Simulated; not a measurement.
A structure drawn as `CCC(C)(C)O`, with this starting geometry:

```xyz
18

C    -1.457   -0.726   -1.157
C    -0.343   -1.169   -0.141
C     0.492   -0.053    0.431
C     1.259    0.700   -0.711
C    -0.386    0.948    1.265
O     1.431   -0.661    1.293
H    -2.027   -1.585   -1.541
H    -1.046   -0.211   -1.987
H    -2.149   -0.050   -0.695
H    -0.835   -1.687    0.643
H     0.263   -1.892   -0.697
H     1.855    0.014   -1.229
H     1.986    1.428   -0.222
H     0.589    1.251   -1.370
H     0.317    1.697    1.776
H    -0.887    0.429    2.023
H    -1.065    1.516    0.658
H     2.003    0.051    1.661
```

Total charge 0; spin multiplicity 1.

(1) Relax it with the program at PBE-D4/def2-SVP and then PBE0-D4/def2-TZVP. Is the drawn bonding still there?

(2) Give the relaxed structure. (An estimate is asked.)

Atoms count as bonded under 1.1 times the sum of their covalent radii (H–H under 0.85 Å, pairs among N, O and F under 1.55 Å), and a drawn bond as lost past 1.3 times.

Answers

(1) Yes, every drawn bond is still there and no new one forms.

(2) The program gave:
Z-matrix (Å, degrees):
```
C
C 1 1.518
H 1 1.093 2 112.0
H 1 1.093 2 112.0 3 -121.3
H 1 1.092 2 110.3 3 119.3
C 2 1.527 1 115.8 3 60.7
H 2 1.094 1 110.0 3 -61.0
H 2 1.094 1 110.0 3 -177.7
C 6 1.522 2 111.7 1 62.3
C 6 1.522 2 111.7 1 -62.3
O 6 1.427 2 103.8 1 180.0
H 9 1.094 6 110.3 2 175.1
H 9 1.092 6 110.3 2 55.6
H 9 1.092 6 111.8 2 -65.5
H 10 1.092 6 110.3 2 -55.6
H 10 1.094 6 110.3 2 -175.1
H 10 1.092 6 111.8 2 65.5
H 11 0.961 6 108.0 2 180.0
```
No frequency check was run.

Wall time of a run on this molecule (18 atoms): PBE0-D4/def2-TZVP relaxation, 8.5 s. It ran on one NVIDIA H100 GPU, with 2 threads of AMD EPYC 7R13. The host and GPU were shared, so the time is rough. The program was a development build.
